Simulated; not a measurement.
Results of PBE-D4 (plane waves, PAW) for 1T (CdI2-type) VSe₂ (undistorted form, which takes a superstructure on cooling).

### Question
Give the computed interlayer binding energy and layer repeat distance.

### Answer

* **interlayer binding energy**: 29.7 meV/Å²
* **layer repeat distance**: 6.079 Å

Cost on a shared machine: about 2.8 core-minutes (a rough figure).
